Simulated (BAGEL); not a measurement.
**C2H6O2 (ethylene glycol) at PBE0/6-31G(d) (density fitting with qzvpp-jkfit, spherical functions)**

What is the energy change on altering one bond length of C2H6O2 (ethylene glycol) at PBE0/6-31G* (density fitting with qzvpp-jkfit, spherical functions)? 

The calculation is run with BAGEL 1.2.2.

2 further runs of the same task are left out: 2 set aside as unsound or not needed.

**1. The structure to begin with**

C2H6O2 has 10 atoms, charge 0, and is taken as a singlet. As SMILES, `OCCO`. The coordinates come from a PBE0-D4/def2-TZVP relaxation. This is a higher conformer, about 11 kJ/mol above the lowest found by a separate search.

Bond lengths: O1–C2 1.411 Å, C2–C3 1.514 Å, C3–O4 1.410 Å, O1–H5 0.959 Å, C2–H6 1.098 Å, C2–H7 1.101 Å, C3–H8 1.098 Å, C3–H9 1.092 Å, O4–H10 0.960 Å. Some angles: O1–C2–C3 107.6°, C2–C3–O4 111.8°, O1–C2–H6 112.0°, O1–C2–H7 111.2°, C3–C2–H6 109.0°, C3–C2–H7 109.3°, C2–O1–H5 108.9°, C2–C3–H8 109.3°, C2–C3–H9 109.4°, O4–C3–H8 112.0°.

**2. A single-point energy at PBE0/6-31G(d) (density fitting with qzvpp-jkfit, spherical functions)**

Contents of input.json:

```json
{ "bagel": [

{
  "title": "molecule",
  "basis": "6-31gs.json",
  "df_basis": "qzvpp-jkfit",
  "angstrom": true,
  "geometry": [
    { "atom": "O", "xyz": [      -1.732000,       0.054800,      -0.233100 ] },
    { "atom": "C", "xyz": [      -0.380800,       0.456800,      -0.281400 ] },
    { "atom": "C", "xyz": [       0.425300,      -0.548600,       0.513500 ] },
    { "atom": "O", "xyz": [       1.797400,      -0.224600,       0.528400 ] },
    { "atom": "H", "xyz": [      -2.268700,       0.718300,      -0.670600 ] },
    { "atom": "H", "xyz": [      -0.233000,       1.454800,       0.151200 ] },
    { "atom": "H", "xyz": [      -0.009800,       0.482600,      -1.318200 ] },
    { "atom": "H", "xyz": [       0.244000,      -1.555600,       0.116200 ] },
    { "atom": "H", "xyz": [       0.091100,      -0.540900,       1.552900 ] },
    { "atom": "H", "xyz": [       2.149700,      -0.348800,      -0.356200 ] }
  ]
},

{
  "title": "ks",
  "xc_func": "pbe0",
  "charge": 0
},

{
  "title": "print",
  "file": "orbitals.molden",
  "orbitals": true
}

]}
```

The basis set 6-31G* is read from a file made from the Basis Set Exchange's data (not shown).

Started as:

```console
$ BAGEL_NUM_THREADS=1 BAGEL input.json > input.out
```

Output:

```text
* using 1 threads per process

  ===============================================================
  ===============================================================

  *** Geometry ***

  { "atom" : "O", "xyz" : [     -3.273006,      0.103557,     -0.440495 ] },
  { "atom" : "C", "xyz" : [     -0.719608,      0.863227,     -0.531769 ] },
  { "atom" : "C", "xyz" : [      0.803701,     -1.036704,      0.970374 ] },
  { "atom" : "O", "xyz" : [      3.396594,     -0.424432,      0.998531 ] },
  { "atom" : "H", "xyz" : [     -4.287222,      1.357390,     -1.267250 ] },
  { "atom" : "H", "xyz" : [     -0.440306,      2.749174,      0.285727 ] },
  { "atom" : "H", "xyz" : [     -0.018519,      0.911982,     -2.491037 ] },
  { "atom" : "H", "xyz" : [      0.461093,     -2.939658,      0.219586 ] },
  { "atom" : "H", "xyz" : [      0.172154,     -1.022153,      2.934556 ] },
  { "atom" : "H", "xyz" : [      4.062344,     -0.659136,     -0.673120 ] },

  Number of auxiliary basis functions:      412

  Since a DF basis is specified, we compute 2- and 3-index integrals:
    o Being stored without compression. Storage requirement is 0.015 GB

  Number of basis functions:       68
  Number of electrons      :       34

    * METHOD: MOLECULE                             0.14

  *** Kohn-Sham DFT ***

    * Removing 19450 points whose weight is below 1.00e-10
    * Grid points: 129610

  === Nuclear Repulsion ===
   130.7136694370

       - DIIS with orbital gradients will be used.

  === KS iteration (pbe0 / 6-31gs.json) ===
      0       -205.40943144          0.14578306           0.28
      1       -198.46404993          0.16500253           0.27
      2       -210.58155846          0.18056717           0.27
      3       -224.58395068          0.10595934           0.27
      4       -228.52649546          0.06739941           0.27
      5       -229.78832404          0.02331393           0.27
      6       -229.92960683          0.01192635           0.27
      7       -229.96350815          0.00600019           0.28
      8       -229.97445649          0.00111466           0.28
      9       -229.97470562          0.00059255           0.28
     10       -229.97480297          0.00013852           0.28
     11       -229.97480847          0.00003405           0.27
     12       -229.97480867          0.00002261           0.27
     13       -229.97480883          0.00000519           0.28
     14       -229.97480884          0.00000271           0.28
     15       -229.97480884          0.00000057           0.27
     16       -229.97480884          0.00000027           0.27
     17       -229.97480884          0.00000008           0.27
     18       -229.97480884          0.00000004           0.27
     19       -229.97480884          0.00000001           0.28
    * SCF iteration converged.

    * Permanent dipole moment:
           (    0.159403,    -0.363246,     0.814256) a.u.

    * METHOD: KS                                   6.04

    * METHOD: PRINT                                0.01

  ===============================================================
```

It took 6.6 s on 1 thread of Arm Neoverse V2, shared host; peak memory 0.41 GiB.

**3. The distorted shape at the same level**

Contents of dft.json:

```json
{ "bagel": [

{
  "title": "molecule",
  "basis": "6-31gs.json",
  "df_basis": "qzvpp-jkfit",
  "angstrom": true,
  "geometry": [
    { "atom": "O", "xyz": [   -1.843291,    0.047061,    0.077916 ] },
    { "atom": "C", "xyz": [   -0.492091,    0.449061,    0.029616 ] },
    { "atom": "C", "xyz": [    0.314009,   -0.556339,    0.824516 ] },
    { "atom": "O", "xyz": [    1.686109,   -0.232339,    0.839416 ] },
    { "atom": "H", "xyz": [   -2.379991,    0.710561,   -0.359584 ] },
    { "atom": "H", "xyz": [   -0.344291,    1.447061,    0.462216 ] },
    { "atom": "H", "xyz": [   -0.009800,    0.482600,   -1.318200 ] },
    { "atom": "H", "xyz": [    0.132709,   -1.563339,    0.427216 ] },
    { "atom": "H", "xyz": [   -0.020191,   -0.548639,    1.863916 ] },
    { "atom": "H", "xyz": [    2.038409,   -0.356539,   -0.045184 ] }
  ]
},
{ "title": "ks", "xc_func": "pbe0" },
{ "title": "print", "file": "orbitals.molden", "orbitals": true }

]}
```

The basis set 6-31G* is read from a file made from the Basis Set Exchange's data (not shown).

Started as:

```console
$ BAGEL_NUM_THREADS=1 BAGEL dft.json > dft.out
```

Output:

```text
* using 1 threads per process

  ===============================================================
  ===============================================================

  *** Geometry ***

  { "atom" : "O", "xyz" : [     -3.483315,      0.088932,      0.147240 ] },
  { "atom" : "C", "xyz" : [     -0.929917,      0.848602,      0.055966 ] },
  { "atom" : "C", "xyz" : [      0.593391,     -1.051328,      1.558109 ] },
  { "atom" : "O", "xyz" : [      3.186284,     -0.439057,      1.586266 ] },
  { "atom" : "H", "xyz" : [     -4.497531,      1.342766,     -0.679515 ] },
  { "atom" : "H", "xyz" : [     -0.650616,      2.734549,      0.873462 ] },
  { "atom" : "H", "xyz" : [     -0.018519,      0.911982,     -2.491037 ] },
  { "atom" : "H", "xyz" : [      0.250784,     -2.954283,      0.807321 ] },
  { "atom" : "H", "xyz" : [     -0.038155,     -1.036777,      3.522291 ] },
  { "atom" : "H", "xyz" : [      3.852035,     -0.673761,     -0.085385 ] },

  Number of auxiliary basis functions:      412

  Since a DF basis is specified, we compute 2- and 3-index integrals:
    o Being stored without compression. Storage requirement is 0.015 GB

  Number of basis functions:       68
  Number of electrons      :       34

    * METHOD: MOLECULE                             0.14

  *** Kohn-Sham DFT ***

    * Removing 19015 points whose weight is below 1.00e-10
    * Grid points: 130045

  === Nuclear Repulsion ===
   129.4807533848

       - DIIS with orbital gradients will be used.

  === KS iteration (pbe0 / 6-31gs.json) ===
      0       -205.16545930          0.14503101           0.30
      1       -198.24491385          0.15714221           0.28
      2       -210.25567811          0.17032632           0.28
      3       -224.58334547          0.11011489           0.28
      4       -227.74035347          0.07590796           0.28
      5       -229.67170760          0.02790669           0.28
      6       -229.83501278          0.01777647           0.28
      7       -229.92484538          0.00731976           0.28
      8       -229.94025485          0.00177476           0.28
      9       -229.94109274          0.00045640           0.28
     10       -229.94114732          0.00018164           0.28
     11       -229.94115693          0.00003563           0.28
     12       -229.94115721          0.00001854           0.28
     13       -229.94115732          0.00000601           0.28
     14       -229.94115733          0.00000123           0.28
     15       -229.94115733          0.00000046           0.28
     16       -229.94115733          0.00000016           0.28
     17       -229.94115733          0.00000003           0.27
     18       -229.94115733          0.00000001           0.28
     19       -229.94115733          0.00000000           0.28
    * SCF iteration converged.

    * Permanent dipole moment:
           (    0.268128,    -0.337604,     0.607373) a.u.

    * METHOD: KS                                   6.21

    * METHOD: PRINT                                0.01

  ===============================================================
```

Run time: 6.6 s. Hardware: 1 thread of Arm Neoverse V2, shared host; peak memory 0.41 GiB.

**4. Outcome**

Level: PBE0/6-31G* (density fitting with qzvpp-jkfit, spherical functions).

| quantity | value |
| --- | --- |
| first shape: total energy | -229.97481 Eh |
| first shape: dipole moment | 2.30 D |
| first shape: HOMO energy | -7.60 eV |
| first shape: LUMO energy | 2.16 eV |
| first shape: HOMO–LUMO gap | 9.76 eV |
| distorted shape: total energy | -229.94116 Eh |
| distorted shape: dipole moment | 1.89 D |
| distorted shape: HOMO energy | -7.60 eV |
| distorted shape: LUMO energy | 1.58 eV |
| distorted shape: HOMO–LUMO gap | 9.18 eV |
| energy change with the C2–H7 bond stretched from 1.101 to 1.432 Å | 0.916 eV |

What this shows: With the C2–H7 bond stretched from 1.101 to 1.432 Å the energy rises by 0.92 eV (21.1 kcal/mol). The first shape isn't relaxed at this level, so the change isn't measured from a minimum.
